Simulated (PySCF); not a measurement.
# SiH2 (SMILES [H][Si][H]): levels of theory compared

Wanted: a comparison of 4 runs (PBE/SBKJC, MP2/SBKJC, CCSDT(Q)/SBKJC, NEVPT2(2,2)/SBKJC) of SiH2. 

Program for the calculation: PySCF 2.14.0.

9 further runs of the same task are left out: 9 set aside as unsound or not needed.

## (1) The structure to begin with

The species is SiH2 (3 atoms), meant as a singlet with charge 0. As SMILES, `[H][Si][H]`. The Si1–H3 distance was set to 1.782 Å, away from the relaxed value.

Bond lengths: Si1–H2 1.486 Å. A long bond or contact: Si1–H3 1.782 Å.

## (2) The energy at PBE/SBKJC (core potential) (run 1)

Input file mol.xyz:

```xyz
3
H2Si
Si     0.229381    -0.015427    -0.850522
H      1.334391    -0.027277     0.142588
H     -1.115450     0.028170     0.318290
```

Input file calc.py:

```python
from pyscf import gto, dft

mol = gto.M(
    atom='mol.xyz',
    spin=0,
    max_memory=1860,
    basis='sbkjc',
    verbose=4,
    ecp={'Si': 'sbkjc'},
)

myscf = dft.RKS(mol, xc='pbe')
myscf.conv_tol = 1e-10
myscf.grids.level = 5
myscf.kernel()
if not myscf.converged:
    myscf = myscf.newton().run(myscf.mo_coeff, myscf.mo_occ)

e_final = myscf.e_tot
print('Final energy', e_final)
```

Command:

```console
$ OMP_NUM_THREADS=1 python calc.py
```

The log of the run:

```text
PySCF version 2.14.0

[... 70 lines left out ...]
converged SCF energy = -4.94463528915159
Final energy -4.9446352891515915
```

Wall time 0.9 s (1 thread of Arm Neoverse V2, shared host); peak memory 0.15 GiB.

## (3) A single-point energy at MP2/SBKJC (core potential) (run 2)

mol.xyz, as its differences from that of step 2:

```diff
@@ -1,3 +1,3 @@
 3
-H2Si
+
 Si     0.229381    -0.015427    -0.850522
```

Input file input.py:

```python
from pyscf import gto, mp

system = gto.M(
    atom='mol.xyz',
    basis='sbkjc',
    ecp={'Si': 'sbkjc'},
    max_memory=1860,
    verbose=3,
)

calc0 = system.RHF()
calc0.conv_tol = 1e-10
calc0.kernel()
if not calc0.converged:
    calc0 = calc0.newton().run(calc0.mo_coeff, calc0.mo_occ)

pt = mp.MP2(calc0).run()
energy = pt.e_tot
print('Final energy', energy)
```

Command:

```console
$ OMP_NUM_THREADS=1 python input.py
```

The log of the run:

```text
converged SCF energy = -4.78583867302435
E(RMP2) = -4.82815359559804  E_corr = -0.0423149225736897
E(SCS-RMP2) = -4.83514044149465  E_corr = -0.0493017684702957
Final energy -4.8281535955980415
```

Run time: 0.52 s. Hardware: 1 thread of Arm Neoverse V2, shared host; peak memory 0.13 GiB.

Run 3 isn't shown in full; the table further down has it.

## (4) The energy at NEVPT2(2,2)/SBKJC (core potential) (run 4)

Input file job.py:

```python
import numpy
from pyscf import gto, scf, mp, mcscf, mrpt

mol = gto.Mole()
mol.atom = 'Si 0.229381 -0.015427 -0.850522; H 1.334391 -0.027277 0.142588; H -1.115450 0.028170 0.318290'
mol.verbose = 3
mol.max_memory = 1860
mol.basis = 'sbkjc'
mol.ecp = {'Si': 'sbkjc'}
mol.build()

hf = mol.RHF()
hf.conv_tol = 1e-10
hf.kernel()
if not hf.converged:
    hf = hf.newton().run(hf.mo_coeff, hf.mo_occ)

pt = mp.MP2(scf.addons.convert_to_uhf(hf)).run()
noons, natorbs = mcscf.addons.make_natural_orbitals(pt)
print('natural occupations', numpy.round(noons[:40], 4))
cas = mcscf.CASSCF(hf, 2, 2)
cas.fix_spin_(ss=0.0)
cas.natorb = True
cas.kernel(natorbs)
e_pt2 = mrpt.NEVPT(cas).kernel()
energy = cas.e_tot + e_pt2
print('Final energy', energy)
```

Command:

```console
$ OMP_NUM_THREADS=1 python job.py
```

The log of the run:

```text
converged SCF energy = -4.78583867302435
E(UMP2) = -4.82815359559804  E_corr = -0.0423149225736897
E(SCS-UMP2) = -4.83514044149465  E_corr = -0.0493017684702957
natural occupations [1.9882e+00 1.9809e+00 1.9758e+00 2.1600e-02 1.2900e-02 1.2100e-02
 3.8000e-03 2.4000e-03 9.0000e-04 8.0000e-04 3.0000e-04 2.0000e-04]
CASSCF energy = -4.80686067665813
CASCI E = -4.80686067665813  E(CI) = -1.28939076564895  S^2 = 0.0000000
Sr    (-1)',   E = 0.00000000003221
Si    (+1)',   E = 0.00000000026377
Sijrs (0)  ,   E = -0.02168461375056
Sijr  (+1) ,   E = -0.00085402168510
Srsi  (-1) ,   E = -0.00181039944245
Srs   (-2) ,   E = -0.00106357413060
Sij   (+2) ,   E = -0.00054028048183
Sir   (0)' ,   E = -0.00224190150302
Nevpt2 Energy = -0.028194790697577
Final energy -4.835055467355711
```

Run time: 0.7 s. Hardware: 1 thread of Arm Neoverse V2, shared host; peak memory 0.13 GiB.

## (5) Overview of the runs

```
run                               level  integration grid  frozen core orbitals  energy (Eh)  dipole moment (D) of the reference  HOMO energy (eV)  LUMO energy (eV)  wall time
  1          PBE/SBKJC (core potential)                 5                     –    -4.944635                                1.20             -5.64             -4.21      0.9 s
  2          MP2/SBKJC (core potential)                 –                     0    -4.828154                                1.13             -8.97             -0.16     0.52 s
  3     CCSDT(Q)/SBKJC (core potential)                 –                     0    -4.850060                                1.13             -8.97             -0.16     0.64 s
  4  NEVPT2(2,2)/SBKJC (core potential)                 –                     –    -4.835055                                1.13             -8.97             -0.16      0.7 s
```

## (6) Outcome

| quantity | value |
| --- | --- |
| run 4: total energy | -4.83506 Eh |
| run 4: dipole moment (Hartree–Fock density) | 1.13 D |
| run 4: HOMO energy (Hartree–Fock orbitals) | -8.97 eV |
| run 4: LUMO energy (Hartree–Fock orbitals) | -0.16 eV |
| run 4: HOMO–LUMO gap (Hartree–Fock orbitals) | 8.81 eV |

All runs together took 2.8 s, the longest 0.9 s.
